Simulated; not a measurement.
Mulliken charges of C$_{4}$H$_{5}$F, SMILES `CC1(F)C=C1` from r2SCAN/def2-TZVPP (PBE0-D4/def2-TZVP geometry).

```
atom   x (Å)   y (Å)   z (Å)  charge (e)
  C1  -0.677  -1.057  -0.340      -0.138
  C2   0.311  -0.105   0.262       0.270
  F3   1.171  -0.830   1.093      -0.260
  C4   0.070   1.287   0.637      -0.148
  C5   0.873   1.089  -0.367      -0.148
  H6  -1.252  -1.556   0.443       0.052
  H7  -0.161  -1.825  -0.920       0.052
  H8  -1.366  -0.525  -0.996       0.041
  H9  -0.415   1.975   1.311       0.139
 H10   1.529   1.495  -1.120       0.139
```

Task: By hand: the dipole of these point charges (1 e Å = 4.8032 D).

Result: Σ q r = (-0.241, 0.267, -0.246) e Å, of length 0.436 e Å = 2.09 D.

Task: How does the dipole of the full density compare? (Estimate.)

Result: The calculation gave: (-0.227, 0.295, -0.240) e Å, 2.13 D; the point charges give 0.98 times that, at 4° from its direction.

Point charges leave out the atoms' own dipoles, such as those of lone pairs, and Mulliken's split depends on the basis, so the close match here is no proof of good charges.

Wall times of runs on this molecule (10 atoms): PBE0-D4/def2-TZVPP single point, 4 s; PBE0-D4/def2-TZVP relaxation, 30 s; PBE0-D4/def2-TZVP vibrational analysis, 3.4 min. They ran on 2 threads of Arm Neoverse V1. The hosts were shared, so the times are rough. The program was a development build.
